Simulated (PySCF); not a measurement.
## Static response to an electric field

2-chlorothiophene, C4H3ClS.
Cartesian coordinates in Å at the GFN2-xTB level; atoms count from 1:
```
atom  x, y, z in Å
Cl1    2.938    0.414    0.207
C2     1.235    0.308    0.093
C3     0.494   -0.825   -0.024
C4    -0.891   -0.547   -0.092
C5    -1.168    0.778   -0.028
S6     0.254    1.737    0.120
H7     0.917   -1.811   -0.058
H8    -1.642   -1.310   -0.187
H9    -2.123    1.262   -0.058
```

Level: CAM-B3LYP/def2-SVPD (PySCF), static field, nuclei fixed, core orbitals frozen in the response. The polarisability tensor in these axes (au):

```
x   95.81  1.17  2.98
y    1.17 80.87  2.02
z    2.98  2.02 49.77
```

Q: What are the eigenvalues, a third of the trace, and Δα (Δα² = ½Σ(αi − αj)² over the three pairs)?

A: Principal values 49.46, 80.88 and 96.11 au; mean 75.48 au = 11.19 Å³ = 12.45 × 10⁻⁴⁰ C²·m²/J; Δα = 41.21 au (55 % of the mean).

Q: What is the dipole moment, and where does it point?

A: (-1.59, -0.59, -0.14) D, 1.70 D in size, pointing from the negative to the positive side. Measured along this direction, the outermost atoms are Cl1 at the negative end and H8 at the positive end.

Q: Form Σ f/ω² (atomic units) for the 8 lowest TDDFT singlets, given as eV and f, and set it beside the mean polarisability, which is this sum over all singlets: 5.44, 0.1391; 5.93, 0.0001; 5.94, 0.0892; 6.26, 0.0001; 6.31, 0.0002; 6.59, 0.0059; 7.26, 0.0000; 7.33, 0.0037.

A: They add up to 5.51 au, 7.3 % of the 75.48 au; the largest single term is 3.48 au, from the state at 5.44 eV. Terms in order: 3.48, 0.00, 1.87, 0.00, 0.00, 0.10, 0.00, 0.05 au. Higher excitations give the rest. The strengths listed sum to 0.238.

Q: What are the principal values of the traceless quadrupole moment, Θ = ½Σq(3rr − r²1), about the centre of nuclear charge?

A: -6.44, 2.79, 3.65 D·Å. The values depend on the origin, since the dipole doesn't vanish. The electronic extent ⟨r²⟩ about the same centre is 790 bohr², a root-mean-square distance of 1.92 Å for the 60 electrons.

Q: Estimate the molar refractivity from the static electronic polarisability.

A: Lorentz–Lorenz: R = (4π/3)N_A α = 2.5225 cm³/(mol·Å³) × 11.19 Å³ = 28.2 cm³/mol, in the limit of long wavelengths.

Geometry: GFN2-xTB; no solvent, vibrations or thermal averaging.

The TDDFT CAM-B3LYP/def2-SVPD run behind this (9 atoms in its input) needed 15 s on one thread (processor not recorded).
